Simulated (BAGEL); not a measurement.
# C3H4ClN (SMILES [H]/N=C\C(=C)Cl) at 4 levels

Wanted: a comparison of 4 runs (HF/6-31G*, B3LYP/6-31G*, PBE0/6-31G*, RI-MP2/6-31G*) of C3H4ClN. 

The results are computed with BAGEL 1.2.2.

23 further runs of the same task are left out: 23 set aside as unsound or not needed.

**1. The molecule**

The species is C3H4ClN (9 atoms), meant as a singlet with charge 0. SMILES: `[H]/N=C\C(=C)Cl`. Geometry: relaxed at GFN2-xTB. This is one conformer, not always the lowest.

Bond lengths: C1–C2 1.329 Å, C2–Cl3 1.736 Å, C2–C4 1.469 Å, C4–N5 1.254 Å, C1–H6 1.076 Å, C1–H7 1.076 Å, C4–H8 1.086 Å, N5–H9 1.021 Å. Angles: C1–C2–Cl3 120.6°, C1–C2–C4 123.7°, Cl3–C2–C4 115.7°, C2–C4–N5 128.3°, C2–C1–H6 120.4°, C2–C1–H7 122.4°, C2–C4–H8 114.4°, N5–C4–H8 117.3°, C4–N5–H9 114.5°, H6–C1–H7 117.2°.

**2. The energy at HF/6-31G(d) (density fitting with qzvpp-jkfit, spherical functions) (run 1)**

File calc.json:

```json
{ "bagel": [

{
  "title": "molecule",
  "basis": "6-31gs.json",
  "df_basis": "qzvpp-jkfit",
  "angstrom": true,
  "geometry": [
    { "atom": "C", "xyz": [   -0.386540,    0.158860,    1.487680 ] },
    { "atom": "C", "xyz": [    0.195130,    0.253800,    0.296550 ] },
    { "atom": "Cl", "xyz": [    1.568180,    1.290290,    0.062340 ] },
    { "atom": "C", "xyz": [   -0.253240,   -0.485980,   -0.891080 ] },
    { "atom": "N", "xyz": [    0.229440,   -0.464960,   -2.048290 ] },
    { "atom": "H", "xyz": [   -1.236850,   -0.485080,    1.629380 ] },
    { "atom": "H", "xyz": [   -0.038740,    0.709410,    2.343940 ] },
    { "atom": "H", "xyz": [   -1.114670,   -1.125850,   -0.721880 ] },
    { "atom": "H", "xyz": [    1.037310,    0.149520,   -2.158640 ] }
  ]
},
{ "title": "hf" },
{ "title": "print", "file": "orbitals.molden", "orbitals": true }

]}
```

The basis set 6-31G* is read from a file made from the Basis Set Exchange's data (not shown).

Run with:

```bash
$ BAGEL_NUM_THREADS=1 BAGEL calc.json > calc.out
```

Log:

```text
* using 1 threads per process

  ===============================================================
  ===============================================================

  *** Geometry ***

  { "atom" : "C", "xyz" : [     -0.730455,      0.300202,      2.811308 ] },
  { "atom" : "C", "xyz" : [      0.368742,      0.479612,      0.560398 ] },
  { "atom" : "Cl", "xyz" : [      2.963431,      2.438295,      0.117806 ] },
[... 5 lines of this table left out ...]
  { "atom" : "H", "xyz" : [      1.960232,      0.282552,     -4.079238 ] },

  Number of auxiliary basis functions:      502

  Since a DF basis is specified, we compute 2- and 3-index integrals:
    o Being stored without compression. Storage requirement is 0.027 GB

  Number of basis functions:       82
  Number of electrons      :       46

    * METHOD: MOLECULE                             0.26

  *** RHF ***

  === Nuclear Repulsion ===
   199.8404020355

      * DIIS with orbital gradients will be used.

  === RHF iteration (6-31gs.json) ===
      0       -629.63136156          0.01794203           0.08
      1       -629.75047447          0.01194991           0.08
      2       -629.81138105          0.00211796           0.08
[... 12 lines of this table left out ...]
     15       -629.81500711          0.00000001           0.08
    * SCF iteration converged.

    * Permanent dipole moment:
           (    0.357342,    -0.032692,    -1.020495) a.u.

    * METHOD: HF                                   1.43

    * METHOD: PRINT                                0.01

  ===============================================================
```

Run time: 1.9 s. Hardware: 1 thread of Arm Neoverse V2, shared host; peak memory 0.12 GiB.

**3. A single-point energy at B3LYP/6-31G(d) (density fitting with qzvpp-jkfit, spherical functions) (run 2)**

File dft.json:

```json
{ "bagel": [

{
  "title": "molecule",
  "basis": "6-31gs.json",
  "df_basis": "qzvpp-jkfit",
  "angstrom": "true",
  "geometry": [
    { "atom": "C", "xyz": [   -0.386540,    0.158860,    1.487680 ] },
    { "atom": "C", "xyz": [    0.195130,    0.253800,    0.296550 ] },
    { "atom": "Cl", "xyz": [    1.568180,    1.290290,    0.062340 ] },
    { "atom": "C", "xyz": [   -0.253240,   -0.485980,   -0.891080 ] },
    { "atom": "N", "xyz": [    0.229440,   -0.464960,   -2.048290 ] },
    { "atom": "H", "xyz": [   -1.236850,   -0.485080,    1.629380 ] },
    { "atom": "H", "xyz": [   -0.038740,    0.709410,    2.343940 ] },
    { "atom": "H", "xyz": [   -1.114670,   -1.125850,   -0.721880 ] },
    { "atom": "H", "xyz": [    1.037310,    0.149520,   -2.158640 ] }
  ]
},
{ "title": "ks", "xc_func": "b3lyp" },
{ "title": "print", "file": "orbitals.molden", "orbitals": "true" }

]}
```

The basis set 6-31G* is read from a file made from the Basis Set Exchange's data (not shown).

Run with:

```bash
$ BAGEL_NUM_THREADS=1 BAGEL dft.json > dft.out
```

Log:

```text
* using 1 threads per process

  ===============================================================
  ===============================================================

  *** Geometry ***

  { "atom" : "C", "xyz" : [     -0.730455,      0.300202,      2.811308 ] },
  { "atom" : "C", "xyz" : [      0.368742,      0.479612,      0.560398 ] },
  { "atom" : "Cl", "xyz" : [      2.963431,      2.438295,      0.117806 ] },
[... 5 lines of this table left out ...]
  { "atom" : "H", "xyz" : [      1.960232,      0.282552,     -4.079238 ] },

  Number of auxiliary basis functions:      502

  Since a DF basis is specified, we compute 2- and 3-index integrals:
    o Being stored without compression. Storage requirement is 0.027 GB

  Number of basis functions:       82
  Number of electrons      :       46

    * METHOD: MOLECULE                             0.26

  *** Kohn-Sham DFT ***

    * Removing 17448 points whose weight is below 1.00e-10
    * Grid points: 116706

  === Nuclear Repulsion ===
   199.8404020355

       - DIIS with orbital gradients will be used.

  === KS iteration (b3lyp / 6-31gs.json) ===
      0       -561.62287569          0.13994262           0.40
      1       -468.81038328          0.21453097           0.41
      2       -539.98610855          0.13567579           0.40
[... 21 lines of this table left out ...]
     24       -631.62154804          0.00000001           0.39
    * SCF iteration converged.

    * Permanent dipole moment:
           (    0.268349,    -0.060042,    -0.879055) a.u.

    * METHOD: KS                                  10.47

    * METHOD: PRINT                                0.01

  ===============================================================
```

It took 11 s on 1 thread of Arm Neoverse V2, shared host; peak memory 0.46 GiB.

**4. A single-point energy at PBE0/6-31G(d) (density fitting with qzvpp-jkfit, spherical functions) (run 3)**

File calc.json:

```json
{ "bagel" : [

{
  "title" : "molecule",
  "basis" : "6-31gs.json",
  "df_basis" : "qzvpp-jkfit",
  "angstrom" : "true",
  "geometry" : [
    { "atom" : "C", "xyz" : [   -0.386540,    0.158860,    1.487680 ] },
    { "atom" : "C", "xyz" : [    0.195130,    0.253800,    0.296550 ] },
    { "atom" : "Cl", "xyz" : [    1.568180,    1.290290,    0.062340 ] },
    { "atom" : "C", "xyz" : [   -0.253240,   -0.485980,   -0.891080 ] },
    { "atom" : "N", "xyz" : [    0.229440,   -0.464960,   -2.048290 ] },
    { "atom" : "H", "xyz" : [   -1.236850,   -0.485080,    1.629380 ] },
    { "atom" : "H", "xyz" : [   -0.038740,    0.709410,    2.343940 ] },
    { "atom" : "H", "xyz" : [   -1.114670,   -1.125850,   -0.721880 ] },
    { "atom" : "H", "xyz" : [    1.037310,    0.149520,   -2.158640 ] }
  ]
},
{
  "title" : "ks",
  "xc_func" : "pbe0"
},
{
  "title" : "print",
  "file" : "orbitals.molden",
  "orbitals" : "true"
}

]}
```

The basis set 6-31G* is read from a file made from the Basis Set Exchange's data (not shown).

Run with:

```bash
$ BAGEL_NUM_THREADS=1 BAGEL calc.json > calc.out
```

Log:

```text
* using 1 threads per process

  ===============================================================
  ===============================================================

  *** Geometry ***

  { "atom" : "C", "xyz" : [     -0.730455,      0.300202,      2.811308 ] },
  { "atom" : "C", "xyz" : [      0.368742,      0.479612,      0.560398 ] },
  { "atom" : "Cl", "xyz" : [      2.963431,      2.438295,      0.117806 ] },
[... 5 lines of this table left out ...]
  { "atom" : "H", "xyz" : [      1.960232,      0.282552,     -4.079238 ] },

  Number of auxiliary basis functions:      502

  Since a DF basis is specified, we compute 2- and 3-index integrals:
    o Being stored without compression. Storage requirement is 0.027 GB

  Number of basis functions:       82
  Number of electrons      :       46

    * METHOD: MOLECULE                             0.26

  *** Kohn-Sham DFT ***

    * Removing 17448 points whose weight is below 1.00e-10
    * Grid points: 116706

  === Nuclear Repulsion ===
   199.8404020355

       - DIIS with orbital gradients will be used.

  === KS iteration (pbe0 / 6-31gs.json) ===
      0       -561.37968096          0.13955856           0.40
      1       -469.49367428          0.21252737           0.40
      2       -539.53089776          0.13357221           0.38
[... 21 lines of this table left out ...]
     24       -631.25225014          0.00000000           0.38
    * SCF iteration converged.

    * Permanent dipole moment:
           (    0.279403,    -0.056082,    -0.895096) a.u.

    * METHOD: KS                                  10.26

    * METHOD: PRINT                                0.01

  ===============================================================
```

Wall time 11 s (1 thread of Arm Neoverse V2, shared host); peak memory 0.46 GiB.

**5. A single-point energy at RI-MP2/6-31G(d) (density fitting with qzvpp-jkfit, spherical functions) (run 4)**

File mp2.json:

```json
{ "bagel": [

{
  "title": "molecule",
  "basis": "6-31gs.json",
  "df_basis": "qzvpp-jkfit",
  "angstrom": true,
  "geometry": [
    { "atom": "C", "xyz": [   -0.386540,    0.158860,    1.487680 ] },
    { "atom": "C", "xyz": [    0.195130,    0.253800,    0.296550 ] },
    { "atom": "Cl", "xyz": [    1.568180,    1.290290,    0.062340 ] },
    { "atom": "C", "xyz": [   -0.253240,   -0.485980,   -0.891080 ] },
    { "atom": "N", "xyz": [    0.229440,   -0.464960,   -2.048290 ] },
    { "atom": "H", "xyz": [   -1.236850,   -0.485080,    1.629380 ] },
    { "atom": "H", "xyz": [   -0.038740,    0.709410,    2.343940 ] },
    { "atom": "H", "xyz": [   -1.114670,   -1.125850,   -0.721880 ] },
    { "atom": "H", "xyz": [    1.037310,    0.149520,   -2.158640 ] }
  ]
},
{ "title": "hf" },
{ "title": "mp2", "ncore": 9 }

]}
```

The basis set 6-31G* is read from a file made from the Basis Set Exchange's data (not shown).

Run with:

```bash
$ BAGEL_NUM_THREADS=1 BAGEL mp2.json > mp2.out
```

Log:

```text
* using 1 threads per process

  ===============================================================
  ===============================================================

  *** Geometry ***

  { "atom" : "C", "xyz" : [     -0.730455,      0.300202,      2.811308 ] },
  { "atom" : "C", "xyz" : [      0.368742,      0.479612,      0.560398 ] },
  { "atom" : "Cl", "xyz" : [      2.963431,      2.438295,      0.117806 ] },
[... 5 lines of this table left out ...]
  { "atom" : "H", "xyz" : [      1.960232,      0.282552,     -4.079238 ] },

[... 23 lines left out ...]
    * SCF iteration converged.
[... 1 line left out ...]
    * Permanent dipole moment:
[... 2 lines left out ...]
    * METHOD: HF                                   1.44

  *** RHF ***

  === Nuclear Repulsion ===
   199.8404020355

      * DIIS with orbital gradients will be used.

  === RHF iteration (6-31gs.json) ===
      0       -629.81500711          0.00000000           0.08
    * SCF iteration converged.

    * Permanent dipole moment:
           (    0.357342,    -0.032692,    -1.020495) a.u.

  === DF-MP2 calculation ===

    * freezing 9 orbitals
    * 3-index integral transformation done
    * assembly done

      MP2 correlation energy:   -0.6597259142      0.05

      MP2 total energy:       -630.4747330278

    * METHOD: MP2                                  0.22

  ===============================================================
```

It took 2.2 s on 1 thread of Arm Neoverse V2, shared host; peak memory 0.12 GiB.

**6. Overview of the runs**

```csv
run,level,frozen core orbitals,energy (Eh),dipole moment (D),HOMO energy (eV),LUMO energy (eV),wall time
1,"HF/6-31G* (density fitting with qzvpp-jkfit, spherical functions)",–,-629.815007,2.75,-10.13,2.54,1.9 s
2,"B3LYP/6-31G* (density fitting with qzvpp-jkfit, spherical functions)",–,-631.621548,2.34,-7.37,-1.56,11 s
3,"PBE0/6-31G* (density fitting with qzvpp-jkfit, spherical functions)",–,-631.252250,2.39,-7.68,-1.42,11 s
4,"RI-MP2/6-31G* (density fitting with qzvpp-jkfit, spherical functions)",9,-630.474733,–,–,–,2.2 s
```

**7. Results**

| quantity | value |
| --- | --- |
| run 4: total energy | -630.47473 Eh |
| run 4: correlation energy (9 core orbitals frozen) | -659.7 mEh |

In words: Over runs 1, 2, 3 the dipole moment (its size) runs from 2.34 D (B3LYP/6-31G*) to 2.75 D (HF/6-31G*). Over runs 1, 2, 3 the HOMO–LUMO gap runs from 5.81 eV (B3LYP/6-31G*) to 12.67 eV (HF/6-31G*). Exact exchange widens orbital gaps. Totals of different functionals can't be ranked against each other. All runs together took 26 s, the longest 11 s.
